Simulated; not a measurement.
C2H4FNO (`O/C=N/CF`), relaxed with RKS PBE0-D4/def2-TZVP from a PBE-D4/def2-SVP geometry. The force threshold is 0.005 eV/Å; the program also tests the step.

Charge 0, multiplicity 1.

Start:

```xyz
9

O    -0.893    0.578   -2.021
C    -0.100    0.383   -0.952
N    -0.508   -0.217    0.096
C     0.351   -0.408    1.207
F     1.642    0.107    1.048
H    -1.760    0.178   -1.788
H     0.913    0.801   -1.112
H    -0.095    0.077    2.107
H     0.449   -1.499    1.415
```

| step | energy (eV) | largest force (eV/Å) | largest move (Å) |
| --- | --- | --- | --- |
| 1 | -8387.2474 | 1.137 | 0.000 |
| 2 | -8387.2909 | 0.277 | 0.025 |
| 3 | -8387.2945 | 0.037 | 0.007 |
| 4 | -8387.2946 | 0.021 | 0.003 |
| 5 | -8387.2946 | 0.020 | 0.005 |
| 6 | -8387.2946 | 0.013 | 0.002 |
| 7 | -8387.2946 | 0.003 | 0.001 |

End:

```xyz
9

O    -0.885    0.572   -1.999
C    -0.099    0.376   -0.936
N    -0.506   -0.216    0.094
C     0.345   -0.409    1.203
F     1.625    0.105    1.037
H    -1.747    0.184   -1.792
H     0.897    0.786   -1.089
H    -0.084    0.081    2.083
H     0.454   -1.480    1.399
```

Run time 29 s (2 threads of an Arm Neoverse V1 on a shared host); peak host memory 0.36 GiB.
